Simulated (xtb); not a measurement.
**C2H4N (SMILES [H]/[C]=N/C) at GFN-FF**

What is the energy change on altering one bond length of C2H4N at GFN-FF? 

The results are computed with xtb 6.7.1.

6 further runs of the same task are left out: 6 set aside as unsound or not needed.

### Step 1. The molecule

C2H4N has 7 atoms, charge 0, and is taken as a doublet. SMILES: `[H]/[C]=N/C`. Geometry: relaxed at GFN2-xTB.

Bond lengths: C1–N2 1.232 Å, N2–C3 1.426 Å, C1–H4 1.080 Å, C3–H5 1.093 Å, C3–H6 1.091 Å, C3–H7 1.093 Å. Angles: C1–N2–C3 129.9°, N2–C1–H4 120.9°, N2–C3–H5 111.1°, N2–C3–H6 107.6°, N2–C3–H7 111.5°, H5–C3–H6 108.9°, H5–C3–H7 108.7°, H6–C3–H7 109.0°.

### Step 2. Energy and gradient at GFN-FF

The input, detailed.inp:

```
$chrg 0
$spin 1
$end
```

The input, struc.xyz:

```xyz
7

C     -1.23408000    -0.58550000    -0.74589000
N     -0.62632000     0.00611000     0.14718000
C      0.76890000     0.26424000     0.28798000
H     -2.30729000    -0.69977000    -0.70477000
H      1.33300000    -0.66578000     0.39239000
H      0.90343000     0.86213000     1.19062000
H      1.16237000     0.81857000    -0.56751000
```

Started as:

```sh
$ xtb struc.xyz --grad --gfnff -I detailed.inp > out.txt
```

The program printed (excerpt; [...] marks lines left out):

```text
* xtb version 6.7.1
[...]
         ::                     SUMMARY                     ::
         :::::::::::::::::::::::::::::::::::::::::::::::::::::
         :: total energy              -1.023669912768 Eh    ::
         :: gradient norm              0.125423012067 Eh/a0 ::
         ::.................................................::
         :: bond energy               -1.052877292814 Eh    ::
         :: angle energy               0.008186318128 Eh    ::
         :: torsion energy             0.000002324700 Eh    ::
         :: repulsion energy           0.054267795472 Eh    ::
         :: electrostat energy        -0.031452243692 Eh    ::
         :: dispersion energy         -0.001822769744 Eh    ::
         :: HB energy                  0.000000000000 Eh    ::
         :: XB energy                  0.000000000000 Eh    ::
         :: bonded atm energy          0.000025955182 Eh    ::
         :: external energy            0.000000000000 Eh    ::
         :: add. restraining           0.000000000000 Eh    ::
         :: total charge              -0.000000000000 e     ::
[...]
molecular dipole:
                 x           y           z       tot (Debye)
 q only:        0.317       0.123       0.145       0.939
           -------------------------------------------------
          | TOTAL ENERGY               -1.023669912768 Eh   |
          | GRADIENT NORM               0.125423012067 Eh/α |
           -------------------------------------------------
########################################################################
[WARNING] Runtime exception occurred
-1- gfnff_setup: Could not read topology file.
########################################################################
[...]
```

Standard error:

```text
normal termination of xtb
```

Wall time 0.019 s (1 thread of Arm Neoverse N1, shared host).

### Step 3. The distorted shape, same level

The input, xtb.inp:

```
$chrg 0
$spin 1
$end
```

The input, geom.xyz:

```xyz
7

C     -1.44332    -0.62421    -0.76700
N     -0.83556    -0.03260     0.12607
C      0.76890     0.26424     0.28798
H     -2.51653    -0.73848    -0.72588
H      1.33300    -0.66578     0.39239
H      0.90343     0.86213     1.19062
H      1.16237     0.81857    -0.56751
```

Started as:

```sh
$ xtb geom.xyz --gff --grad -I xtb.inp > xtb.out 2> xtb.err
```

The program printed (excerpt; [...] marks lines left out):

```text
* xtb version 6.7.1
[...]
         ::                     SUMMARY                     ::
         :::::::::::::::::::::::::::::::::::::::::::::::::::::
         :: total energy              -0.998296889151 Eh    ::
         :: gradient norm              0.192480248844 Eh/a0 ::
         ::.................................................::
         :: bond energy               -1.018105380159 Eh    ::
         :: angle energy               0.006886187188 Eh    ::
         :: torsion energy             0.000000900677 Eh    ::
         :: repulsion energy           0.045831990385 Eh    ::
         :: electrostat energy        -0.031140316218 Eh    ::
         :: dispersion energy         -0.001790442897 Eh    ::
         :: HB energy                  0.000000000000 Eh    ::
         :: XB energy                  0.000000000000 Eh    ::
         :: bonded atm energy          0.000020171873 Eh    ::
         :: external energy            0.000000000000 Eh    ::
         :: add. restraining           0.000000000000 Eh    ::
         :: total charge              -0.000000000000 e     ::
[...]
molecular dipole:
                 x           y           z       tot (Debye)
 q only:        0.349       0.128       0.147       1.017
           -------------------------------------------------
          | TOTAL ENERGY               -0.998296889151 Eh   |
          | GRADIENT NORM               0.192480248844 Eh/α |
           -------------------------------------------------
########################################################################
[WARNING] Runtime exception occurred
-1- gfnff_setup: Could not read topology file.
########################################################################
[...]
```

Standard error:

```text
normal termination of xtb
```

It took 0.018 s on 1 thread of Arm Neoverse N1, shared host.

### Step 4. Outcome

At GFN-FF:

```
                                                         quantity         value
                      first shape: steric energy (arbitrary zero)   -1.02367 Eh
                 first shape: dipole moment (from atomic charges)        0.94 D
                                   first shape: dispersion energy  -4.79 kJ/mol
                            first shape: largest force on an atom    4.461 eV/Å
                  distorted shape: steric energy (arbitrary zero)   -0.99830 Eh
             distorted shape: dipole moment (from atomic charges)        1.02 D
                               distorted shape: dispersion energy  -4.70 kJ/mol
                        distorted shape: largest force on an atom    7.620 eV/Å
energy change with the N2–C3 bond stretched from 1.426 to 1.640 Å      0.690 eV
```

In words: With the N2–C3 bond stretched from 1.426 to 1.640 Å the energy rises by 0.69 eV (15.9 kcal/mol). The first shape isn't relaxed at this level, so the change isn't measured from a minimum. The largest force (first shape) is 4.46 eV/Å: the shape isn't a stationary point for this species at this level.
